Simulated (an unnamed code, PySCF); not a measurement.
Pair of molecules: H2O (SMILES O) (first 3 atoms) with H2O (SMILES O); geometry from B3LYP-D3(BJ)/def2-TZVP, rigid monomers moved along the line of their centres of mass till O1···H5 is 1.74 Å.
(charge 0, multiplicity 1):
```xyz
6

O     -0.092     0.246     0.605
H      0.778     0.273     0.192
H     -0.551    -0.498     0.199
O      0.249    -0.334     3.223
H      0.089    -0.057     2.306
H     -0.147     0.352     3.769
```

Counterpoise-corrected where a basis set is named; no monomer relaxation.

Frozen-core correlation. CBS(a, b) extrapolates the correlation energy as X⁻³ and adds the Hartree–Fock energy of set b.

Codes used: unnamed code (Gaussian basis) for Hartree–Fock, density functionals and correlated methods; PySCF for the dispersion terms. Each number belongs to the level named beside it.

PBE/def2-TZVPPD gives -4.37 kcal/mol for the interaction energy.

### Question
Predict the shift from PBE, with its sign, for: PBE-D3(BJ)/def2-TZVPPD, r2SCAN/def2-TZVPPD, PBE0/def2-TZVPPD, wB97M-V/def2-TZVPPD, MP2/CBS(aug-cc-pVTZ, aug-cc-pVQZ), MP2/CBS(aug-cc-pVTZ, aug-cc-pVQZ) + ΔCCSD(T)/aug-cc-pVTZ.

### Answer
PBE-D3(BJ)/def2-TZVPPD -0.46; r2SCAN/def2-TZVPPD -0.27; PBE0/def2-TZVPPD -0.08; wB97M-V/def2-TZVPPD 0.11; MP2/CBS(aug-cc-pVTZ, aug-cc-pVQZ) 0.02; MP2/CBS(aug-cc-pVTZ, aug-cc-pVQZ) + ΔCCSD(T)/aug-cc-pVTZ 0.04 kcal/mol. 3 of 6 lie above PBE; the widest gap is to PBE-D3(BJ)/def2-TZVPPD.

The unnamed code is an electronic-structure program.
